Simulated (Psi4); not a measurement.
# C3H3 (cyclopropenyl radical): levels of theory compared

Aim: a comparison of 6 runs (UHF/STO-3G, UHF/3-21G, UB3LYP/6-31G*, U-revPBE/def2-SVPD, UM06-L/def2-SVPD, UPBE/def2-SVPD) of C3H3 (cyclopropenyl radical). 

The calculation is run with Psi4 1.11.

**1. The molecule**

C3H3: 6 atoms, total charge 0, spin state doublet. SMILES: `[CH]1C=C1`. The C1–H4 distance was set to 1.962 Å, away from the relaxed value. At this shape a bond of the SMILES string is far longer than usual.

Bond lengths: C1–C2 1.451 Å, C1–C3 1.451 Å, C2–C3 1.307 Å, C2–H5 1.077 Å, C3–H6 1.077 Å. Angles: C1–C2–C3 63.2°, C2–C1–C3 53.5°, C1–C3–C2 63.2°, C1–C2–H5 148.3°, C3–C2–H5 148.5°, C1–C3–H6 148.3°, C2–C3–H6 148.5°.

**2. Energy and forces at UHF/STO-3G (run 1)**

calc.in

```
memory 2200 mb

molecule m {
  0 2
  C      0.25868083    -1.43660004    -0.34210468
  C      2.60583406    -0.02280144    -0.45556384
  C      1.82155992    -0.69801948     1.78701195
  H     -3.18269564    -0.37894678    -1.22726373
  H      4.01532408     0.90503519    -1.59431280
  H      2.12898057    -0.71908992     3.79928681
  units bohr
  symmetry c1
  no_reorient
  no_com
}

set {
  basis         STO-3G
  reference     uhf
  puream        true
  e_convergence 1e-09
  d_convergence 1e-08
  scf_type      pk
  maxiter       100
}

e = gradient('scf')
print_variables()
```

Launch:

```bash
$ psi4 calc.in calc.out -n 1
```

calc.out:

```text
[...]
  Running in c1 symmetry.
[...]
  Nuclear repulsion =   56.210196771162771
[...]
  Multiplicity = 2
[...]
  Nalpha       = 11
  Nbeta        = 10
[...]
    Number of basis functions: 18
[...]
   @UHF iter   1:  -113.54054873548860   -2.03529e+00   1.28235e-02 ADIIS/DIIS
[...]
   @UHF iter  17:  -113.64385378809997   -1.27898e-13   5.94644e-09 DIIS
[...]
   @S^2 Observed:                9.162098650E-01
[...]
    Orbital Energies [Eh]
    ---------------------
    Alpha Occupied:
       1A    -11.072584     2A    -11.071287     3A    -11.004646
       4A     -1.150367     5A     -0.748147     6A     -0.731144
       7A     -0.587018     8A     -0.452319     9A     -0.420934
      10A     -0.403955    11A     -0.276269
    Alpha Virtual:
      12A      0.290504    13A      0.329284    14A      0.542813
      15A      0.598275    16A      0.622489    17A      0.851375
      18A      1.130321
    Beta Occupied:
[...]
  @UHF Final Energy:  -113.64385378809997
   => Energetics <=
    Nuclear Repulsion Energy =             56.2101967711627708
    One-Electron Energy =                -264.2991555919604707
    Two-Electron Energy =                  94.4451050326977253
    Total Energy =                       -113.6438537880999746
  UHF NO Occupations:
  HONO-2 :    9  A 1.9996646
  HONO-1 :   10  A 1.9136956
[...]
 Multipole Moments:
 ------------------------------------------------------------------------------------
     Multipole            Electronic (a.u.)      Nuclear  (a.u.)        Total (a.u.)
 ------------------------------------------------------------------------------------
 L = 1.  Multiply by 2.5417464519 to convert [e a0] to [Debye]
 Dipole X            :        -30.2934625           31.0780579            0.7845953
 Dipole Y            :         13.5300864          -13.1375273            0.3925592
 Dipole Z            :         -6.5211394            6.9137709            0.3926315
 Magnitude           :                                                    0.9611722
[...]
  -Total Gradient:
     Atom            X                  Y                   Z
    ------   -----------------  -----------------  -----------------
       1       -0.001541508937     0.000600502595    -0.000374556001
       2        0.004778133877     0.000071347400     0.006140742770
       3        0.007368525424     0.002300112500    -0.001155046510
       4       -0.008170188780    -0.000708179311    -0.003070749568
       5       -0.001100188912    -0.001030035466    -0.001095546522
       6       -0.001334772673    -0.001233747719    -0.000444844169
[...]
```

It took 2.2 s on 1 thread of Intel Xeon Platinum 8259CL at 2.50GHz (Skylake/Cascade Lake), shared host; peak memory 0.18 GiB.

**3. Energy and gradient at UHF/3-21G (run 2)**

c3h3.xyz

```xyz
6
C3H3
C      0.136888    -0.760216    -0.181034
C      1.378948    -0.012066    -0.241074
C      0.963928    -0.369376     0.945646
H     -1.684210    -0.200530    -0.649440
H      2.124818     0.478924    -0.843674
H      1.126608    -0.380526     2.010496
```

job.py

```python
import psi4

psi4.set_memory(2200000000)
psi4.set_num_threads(1)
psi4.set_output_file('psi4.out', False)

with open('c3h3.xyz') as f:
    atoms = ''.join(f.readlines()[2:])
molecule = psi4.geometry('0 2\n' + atoms + 'symmetry c1')

options = {'basis': '3-21G', 'reference': 'uhf', 'puream': True, 'e_convergence': 1e-09, 'd_convergence': 1e-08, 'scf_type': 'pk', 'maxiter': 100}
psi4.set_options(options)

E, wfn = psi4.gradient("scf", return_wfn=True)
print('gradient / Eh bohr^-1')
print(E.np.round(6))
print(f'energy = {wfn.energy():.10f} Eh')
```

Launch:

```bash
$ python job.py
```

psi4.out:

```text
[...]
  Running in c1 symmetry.
[...]
  Nuclear repulsion =   56.210196745594793
[...]
  Multiplicity = 2
[...]
  Nalpha       = 11
  Nbeta        = 10
[...]
    Number of basis functions: 33
[...]
   @UHF iter   1:  -114.37694680410392   -6.51912e-01   5.49518e-03 ADIIS/DIIS
[...]
   @UHF iter  18:  -114.44039747561641   -2.55795e-13   4.97540e-09 DIIS
[...]
   @S^2 Observed:                8.982595583E-01
[...]
  @UHF Final Energy:  -114.44039747561641
   => Energetics <=
    Nuclear Repulsion Energy =             56.2101967455947928
    One-Electron Energy =                -263.8569858135463164
    Two-Electron Energy =                  93.2063915923351090
    Total Energy =                       -114.4403974756164075
  UHF NO Occupations:
  HONO-2 :    9  A 1.9996728
  HONO-1 :   10  A 1.9236016
[...]
 Multipole Moments:
 ------------------------------------------------------------------------------------
     Multipole            Electronic (a.u.)      Nuclear  (a.u.)        Total (a.u.)
 ------------------------------------------------------------------------------------
 L = 1.  Multiply by 2.5417464519 to convert [e a0] to [Debye]
 Dipole X            :          1.8426567           -0.7892042            1.0534524
 Dipole Y            :         -0.4129852            0.8990194            0.4860342
 Dipole Z            :          0.5201177           -0.0053239            0.5147938
 Magnitude           :                                                    1.2692533
[...]
  -Total Gradient:
     Atom            X                  Y                   Z
    ------   -----------------  -----------------  -----------------
       1        0.000718994897     0.000641118017     0.000434625106
       2       -0.009009036163    -0.008702451590     0.017232835882
       3        0.004273270866     0.002734849782    -0.020671487254
       4       -0.007873500571    -0.000230646224    -0.002823165782
       5        0.009950112799     0.006227883201    -0.008529801712
       6        0.001940158172    -0.000670753186     0.014356993761
[...]
```

The script printed:

```text
gradient / Eh bohr^-1
[[ 0.000719  0.000641  0.000435]
 [-0.009009 -0.008702  0.017233]
 [ 0.004273  0.002735 -0.020671]
 [-0.007874 -0.000231 -0.002823]
 [ 0.00995   0.006228 -0.00853 ]
 [ 0.00194  -0.000671  0.014357]]
energy = -114.4403974756 Eh
```

Wall time 2.4 s (1 thread of Intel Xeon Platinum 8259CL at 2.50GHz (Skylake/Cascade Lake), shared host); peak memory 0.18 GiB.

Runs 3 to 5 aren't shown in full; the table further down has their settings and results.

**4. Energy and gradient at UPBE/def2-SVPD (run 6)**

c3h3.py

```python
import psi4

psi4.set_memory('2200 MB')
psi4.set_num_threads(1)
psi4.set_output_file('c3h3.out', False)

m = psi4.geometry("""
0 2
C      0.136888    -0.760216    -0.181034
C      1.378948    -0.012066    -0.241074
C      0.963928    -0.369376     0.945646
H     -1.684210    -0.200530    -0.649440
H      2.124818     0.478924    -0.843674
H      1.126608    -0.380526     2.010496
symmetry c1
no_reorient
no_com
""")

options = {'reference': 'uks', 'puream': True, 'e_convergence': 1e-09, 'd_convergence': 1e-08, 'scf_type': 'pk', 'dft_radial_points': 99, 'dft_spherical_points': 590, 'maxiter': 100}
psi4.set_options(options)

e_tot, wfn = psi4.gradient("pbe/def2-SVPD", return_wfn=True)
psi4.oeprop(wfn, "DIPOLE", "WIBERG_LOWDIN_INDICES", "LOWDIN_CHARGES")
print('gradient / Eh bohr^-1')
print(e_tot.np.round(6))
print(f'energy = {wfn.energy():.10f} Eh')
for k, v in sorted(psi4.core.scalar_variables().items()):
    print(f'{k:45s} {v:18.10f}')
```

Launch:

```bash
$ python c3h3.py
```

c3h3.out:

```text
[...]
  Running in c1 symmetry.
[...]
  Nuclear repulsion =   56.210196745594793
[...]
  Multiplicity = 2
[...]
  Nalpha       = 11
  Nbeta        = 10
[...]
    Number of basis functions: 84
[...]
   @UKS iter   1:  -115.20171072105478    1.08211e-01   9.21149e-03 DIIS/ADIIS
[...]
   @UKS iter  14:  -115.63275164289809   -5.20828e-11   7.84064e-09 DIIS
[...]
   @S^2 Observed:                7.804615668E-01
[...]
  @UKS Final Energy:  -115.63275164289809
   => Energetics <=
    Nuclear Repulsion Energy =             56.2101967455947928
    One-Electron Energy =                -265.1128607673330180
    Two-Electron Energy =                 110.2558438602093531
    DFT Exchange-Correlation Energy =     -16.9859314813692244
    Empirical Dispersion Energy =           0.0000000000000000
    VV10 Nonlocal Energy =                  0.0000000000000000
    Total Energy =                       -115.6327516428980857
[...]
  -Total Gradient:
     Atom            X                  Y                   Z
    ------   -----------------  -----------------  -----------------
       1        0.010646106399    -0.010712953475     0.000487738152
       2        0.006649867368    -0.001140678632     0.027723797297
       3        0.021507661622     0.011650126394    -0.014695858120
       4       -0.029027749388     0.005831108242    -0.008396602338
       5       -0.008655982767    -0.006057599181     0.008220646799
       6       -0.001119886223     0.000430113572    -0.013339681263
[...]
 Multipole Moments:
 ------------------------------------------------------------------------------------
     Multipole            Electronic (a.u.)      Nuclear  (a.u.)        Total (a.u.)
 ------------------------------------------------------------------------------------
 L = 1.  Multiply by 2.5417464519 to convert [e a0] to [Debye]
 Dipole X            :        -29.9316641           31.0780579            1.1463938
 Dipole Y            :         13.5844630          -13.1375272            0.4469358
 Dipole Z            :         -6.3782424            6.9137709            0.5355285
 Magnitude           :                                                    1.3419244
[...]
```

On the terminal:

```text
gradient / Eh bohr^-1
[[ 0.010646 -0.010713  0.000488]
 [ 0.00665  -0.001141  0.027724]
 [ 0.021508  0.01165  -0.014696]
 [-0.029028  0.005831 -0.008397]
 [-0.008656 -0.006058  0.008221]
 [-0.00112   0.00043  -0.01334 ]]
energy = -115.6327516429 Eh
CURRENT ENERGY                                   -115.6327516429
CURRENT REFERENCE ENERGY                         -115.6327516429
DD SOLVATION ENERGY                                 0.0000000000
DFT FUNCTIONAL TOTAL ENERGY                      -115.6327516429
DFT TOTAL ENERGY                                 -115.6327516429
DFT VV10 ENERGY                                     0.0000000000
DFT XC ENERGY                                     -16.9859314814
GRID ELECTRONS ALPHA                               10.9999999753
GRID ELECTRONS BETA                                 9.9999999723
GRID ELECTRONS TOTAL                               20.9999999476
NUCLEAR REPULSION ENERGY                           56.2101967456
ONE-ELECTRON ENERGY                              -265.1128607673
PCM POLARIZATION ENERGY                             0.0000000000
PE ENERGY                                           0.0000000000
SCF ITERATION ENERGY                             -115.6327516429
SCF ITERATIONS                                     14.0000000000
SCF TOTAL ENERGY                                 -115.6327516429
TWO-ELECTRON ENERGY                               110.2558438602
XC GRID RADIAL POINTS                              99.0000000000
XC GRID SPHERICAL POINTS                          590.0000000000
XC GRID TOTAL POINTS                           338066.0000000000
```

Wall time 33 s (1 thread of Intel Xeon Platinum 8259CL at 2.50GHz (Skylake/Cascade Lake), shared host); peak memory 1.1 GiB.

**5. Overview of the runs**

```tsv
run	level	integration grid	energy (Eh)	dipole moment (D)	HOMO energy (eV)	LUMO energy (eV)	wall time
1	UHF/STO-3G	–	-113.643854	2.44	-7.52	7.91	2.2 s
2	UHF/3-21G	–	-114.440397	3.23	-9.18	3.79	2.4 s
3	UB3LYP/6-31G* (spherical functions)	99 radial × 590 angular	-115.861827	3.46	-5.25	-1.43	24 s
4	U-revPBE/def2-SVPD	99 radial × 590 angular	-115.763148	3.45	-4.55	-2.60	34 s
5	UM06-L/def2-SVPD	99 radial × 590 angular	-115.771066	3.53	-4.78	-2.55	70 s
6	UPBE/def2-SVPD	99 radial × 590 angular	-115.632752	3.41	-4.57	-2.64	33 s
```

**6. Results**

| quantity | value |
| --- | --- |
| run 6: total energy | -115.63275 Eh |
| run 6: dipole moment | 3.41 D |
| run 6: HOMO energy (highest over α and β) | -4.57 eV |
| run 6: LUMO energy (lowest over α and β) | -2.64 eV |
| run 6: ⟨S²⟩ | 0.780 |
| run 6: largest force on an atom | 1.583 eV/Å |

The dipole moment (its size) runs from 2.44 D (UHF/STO-3G) to 3.53 D (UM06-L/def2-SVPD). The two ends differ in method and basis. Totals of different functionals can't be ranked against each other. In run 1 the basis is minimal, so the values are rough. Spin contamination of the reference: run 1 ⟨S²⟩ = 0.92, run 2 ⟨S²⟩ = 0.90. All runs together took 2.8 min, the longest 70 s.
